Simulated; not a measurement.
The input, for the program:

```yaml
crystal:
  periodic: [false, false, false]
  atoms:
    - {symbol: B, position_ang: [-1.403419, 0.000000, 0.000000]}
    - {symbol: H, position_ang: [-2.000153, 1.033571, 0.000000]}
    - {symbol: H, position_ang: [-2.000153, -1.033571, 0.000000]}
    - {symbol: H, position_ang: [-0.070419, 0.000000, 0.000000]}
    - {symbol: F, position_ang: [1.014581, 0.000000, 0.000000]}
basis:
  gaussian: {orbitals: cc-pVDZ}
magnetization: {spin_polarized: true, initial_magnetization: 1}
correlation: {method: ccsdt_q, electrons: outside_noble_gas}
```

```sh
$ dft run in.yaml --threads 1 --pin off --events-out ev --progress --plain --max-ram 2393MiB
```

Output:

```
744 factors; integrals over basis functions are off by at most 2.2e-7 eV
mean field evaluation 1: about -3419.3424 eV, gradient 1.9e1 eV
mean field evaluation 2: about -3419.3624 eV, gradient 1.9e1 eV
mean field evaluation 4: about -3421.3747 eV, gradient 2.5e0 eV
mean field evaluation 8: about -3421.4914 eV, gradient 2.4e-1 eV
mean field evaluation 16: about -3419.3424 eV, gradient 1.9e1 eV
mean field evaluation 32: about -3418.1434 eV, gradient 4.1e-5 eV
mean field evaluation 64: about -3418.1434 eV, gradient 4.5e-4 eV
mean field evaluation 96: about -3415.0902 eV, gradient 4.2e-1 eV
mean field evaluation 128: about -3416.6549 eV, gradient 1.6e1 eV
mean field evaluation 160: about -3418.1434 eV, gradient 1.2e-3 eV
...
cycle   9  -8.44501640 eV  change    6.2e-5 eV  update   2.5e-4
cycle  10  -8.44515253 eV  change   -1.4e-4 eV  update   1.3e-4
cycle  11  -8.44505153 eV  change    1.0e-4 eV  update   7.3e-5
cycle  12  -8.44501480 eV  change    3.7e-5 eV  update   3.5e-5
cycle  13  -8.44502284 eV  change   -8.0e-6 eV  update   1.9e-5
cycle  14  -8.44501647 eV  change    6.4e-6 eV  update   1.0e-5
cycle  15  -8.44501374 eV  change    2.7e-6 eV  update   5.9e-6
cycle  16  -8.44501450 eV  change   -7.6e-7 eV  update   3.7e-6
cycle  17  -8.44501524 eV  change   -7.4e-7 eV  update   2.2e-6
cycle  18  -8.44501528 eV  change   -4.2e-8 eV  update   1.4e-6
perturbative correction -0.01549058 eV, -0.0005692683 hartree
Total energy: -3429.95362774 eV, -126.0484709135 hartree
```

Ran on 1 thread of Arm Neoverse V2, shared host: 35 s wall, 0.53 GiB peak host memory.
